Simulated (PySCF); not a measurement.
Oxalyl fluoride, C2F2O2.
Z-matrix (Å and degrees, PBE0-D3(BJ)/def2-TZVP geometry), rows numbered from 1:
```
O 
C   1  1.1744
F   2  1.3205  1  123.96
C   2  1.5314  1  126.07  3  -179.95
O   4  1.1745  2  126.06  1   179.65
F   4  1.3201  2  109.99  1    -0.34
```

Linear response at PBE0/aug-cc-pVTZ (PySCF, frozen core in the response, non-relativistic). The structure is a single PBE0-D3(BJ)/def2-TZVP conformer in the gas phase; no vibrational or solvent corrections.

Static isotropic polarisability: 31.43 au (4.66 Å³), principal values 21.3, 32.3, 40.6 au.

Task: What is the polarisability at 1064 nm and at the sodium D line?

Result: 31.62 au at 1064 nm (+0.6 %), 32.05 au at 589.3 nm (+2.0 %). The rise at 589.3 nm is 3.35 times that at 1064 nm; a pure ω² law gives 3.26. The lowest singlet lies at 287 nm, shorter than both wavelengths.

Task: What is the isotropic C6 coefficient between two such molecules, C6 = (3/π)∫α(iω)² dω?

Result: 533.4 au (Eh·bohr⁶) by a ten-point quadrature over imaginary frequencies, which is 319 eV·Å⁶ or 30.7 J·nm⁶/mol.

Task: Which effective excitation energy ω̄ makes London's formula C6 = (3/4)α²ω̄ exact here?

Result: ω̄ = 4·C6/(3α²) = 0.720 Eh = 19.6 eV. A one-pole form α(ω) = α/(1 − ω²/ω̄²) fitted to the 1064 nm value gives 15.2 eV.

Task: The lowest 10 singlets have (eV, f): 4.32, 0.000; 5.80, 0.000; 7.23, 0.000; 7.90, 0.192; 7.96, 0.000; 8.52, 0.000; 8.63, 0.000; 8.82, 0.000; 9.40, 0.077; 9.70, 0.005. What share of the static polarisability do they carry in the sum over states α = Σ f/ω²?

Result: 2.98 au, 9.5 % of α; the largest term, 2.28 au, is that of the state at 7.90 eV. Their oscillator strengths add up to 0.28. Higher states carry the rest.

Task: How many electrons N does the Slater–Kirkwood formula C6 = (3/4)·√N·α^(3/2) need to give this C6?

Result: N = (4·C6/3)²/α³ = 16.3; the species has 46 electrons in all.

Task: What molar refraction at the D line follows from R = (4π/3)·N_A·α′, with α′ the polarisability volume?

Result: α′ = 4.75 Å³ gives R = 11.98 cm³/mol, for isolated, non-vibrating species.

Task: How anisotropic is the static polarisability, by Δα² = ½[(α1 − α2)² + (α2 − α3)² + (α3 − α1)²]?

Result: Δα = 16.7 au, or 0.53 of the isotropic value.

Task: What does −C6/R⁶ come to at R = 10 Å between centres?

Result: -31 J/mol. This is the leading, orientation-averaged term; C8 and higher terms are left out.

The TDDFT PBE0/aug-cc-pVTZ run behind this (6 atoms in its input) took 29 s (wall time) on one thread of Arm Neoverse V2, with a peak memory of 0.86 GiB. The host was shared with other jobs.
